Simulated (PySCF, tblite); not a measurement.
# A complex of bromine and dimethyl sulfide

A gas-phase complex of bromine and dimethyl sulfide; neutral, singlet. The structure comes from a short search (6 tight-binding starts) and was relaxed by PBE0-D3(BJ)/def2-SVPD; another way of binding may lie lower. No frequency run checks that it is a minimum.

Parts: 1 = bromine (BrBr), atoms 1–2; 2 = dimethyl sulfide (CSC), atoms 3–11.

| atom | part | x (Å) | y (Å) | z (Å) |
| --- | --- | --- | --- | --- |
| Br1 | 1 | 1.312 | 0.097 | 0.011 |
| Br2 | 1 | -0.807 | -1.074 | 0.181 |
| C3 | 2 | 3.684 | 1.749 | 1.741 |
| S4 | 2 | 3.565 | 1.534 | -0.042 |
| C5 | 2 | 2.794 | 3.094 | -0.504 |
| H6 | 2 | 4.050 | 0.801 | 2.156 |
| H7 | 2 | 4.391 | 2.553 | 1.984 |
| H8 | 2 | 2.692 | 1.964 | 2.162 |
| H9 | 2 | 3.472 | 3.932 | -0.294 |
| H10 | 2 | 1.845 | 3.220 | 0.034 |
| H11 | 2 | 2.593 | 3.048 | -1.581 |

| contact | kind (by geometry) | distance (Å) | angle (°) |
| --- | --- | --- | --- |
| Br1···S4 | short halogen bond | 2.673 | 175 |

Interaction energies are complex less parts, with the parts frozen as they stand in it; counterpoise-corrected, in kcal/mol (PySCF).

(1) How strongly do the parts interact, level by level?

(2) What holds them together? Decompose the wB97M-D3(BJ)/def2-SVPD energy: frozen parts, their antisymmetrised product, then relaxation.

The parts were also relaxed and run alone, at the levels used for the complex: shieldings by PBE0/pcSseg-1; core levels by delta-SCF with SCAN, pcX-2 on the ionised atom and pcseg-1 elsewhere, spin-free X2C (2p3/2 is the spin-free 2p value less a third of a first-order spin-orbit splitting).

Values alone: Br2–Br1 bond (Å): 2.301; shielding of Br1 (ppm): 1762.1; shielding of S4 (ppm): 594.8; shielding of Br2 (ppm): 1762.1; C3 1s core level (eV): 291.27; S4 2p3/2 core level (eV): 169.15.

(3) How do these values change when the complex forms?

## Answers

(1) 
```
                 level  interaction  superposition error removed
wB97M-D3(BJ)/def2-SVPD        -9.43                        -1.75
 PBE0-D3(BJ)/def2-SVPD       -16.07                        -1.83
```

(2) electrostatic -35.3, Pauli repulsion +53.8, orbital relaxation -27.4, dispersion correction -2.3 kcal/mol, which sum to the value before the counterpoise correction; the Pauli term holds the exchange-correlation of the frozen density too. Of the attraction, 54 % is electrostatic, 42 % is orbital relaxation, 3 % is dispersion correction.

(3) 
```csv
property,alone,in the complex,change
Br2–Br1 bond (Å),2.301,2.427,+0.126
shielding of Br1 (ppm),1762.1,1861.2,+99.2
shielding of S4 (ppm),594.8,502.1,-92.7
shielding of Br2 (ppm),1762.1,1603.2,-158.8
C3 1s core level (eV),291.27,291.91,+0.63
S4 2p3/2 core level (eV),169.15,170.11,+0.96
```

Shieldings and excitations lack spin-orbit coupling, which matters at and next to atoms heavier than Zn.

The 4 runs behind this took 2 min in all, one thread each of AMD EPYC 7R43 64-Core on a shared host, launched as `OMP_NUM_THREADS=1 python cluster_run.py task.json out`.
